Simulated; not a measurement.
Molecule: sum formula SiH2Cl2 (charge 0, singlet). 
Geometry from a B3LYP-D3(BJ)/def2-TZVP optimisation:
```
Si
H 1 1.4701
H 1 1.4701 2 112.80
Cl 1 2.0521 2 108.47 3 120.19
Cl 1 2.0521 2 108.47 3 -120.19
```
Charge 0, spin multiplicity 1.


Quantity: enthalpy of formation at 298 K (from the atomisation energy, B3LYP-D3(BJ)/def2-TZVP harmonic zero-point and thermal terms from the program, and the atoms' enthalpies of formation in the G2/97 table, which holds older values for B and Si; no spin-orbit terms, and no core term in the frozen-core levels), in eV. Cores are frozen in the correlated levels unless marked. Open shells are spin-unrestricted. Spin-orbit coupling is left out. No relativistic terms. The coupled-cluster limit lacks core correlation, which all-electron functionals hold. CBS(X,Y): correlation extrapolated as X^-3; Hartree-Fock from the larger set. The bracket is a focal-point correction in the basis named.

| level | program | enthalpy of formation at 298 K (eV) |
|---|---|---|
| HF/6-31G* | unnamed code | 0.72 |
| PBE/def2-TZVPD | unnamed code | -3.15 |
| BHLYP-D4/def2-TZVPD | unnamed code + dftd4 | -2.95 |
| r2SCANh-D4/def2-TZVPD | unnamed code + dftd4 | -3.35 |

### Question
Estimate the value at RI-MP2/CBS(aug-cc-pV(T+d)Z,aug-cc-pV(Q+d)Z)+[CCSD(T)-MP2]/aug-cc-pV(T+d)Z as computed with an electronic-structure code.

### Answer
-3.44 eV, so r2SCANh-D4/def2-TZVPD differs from it by 0.09 eV.
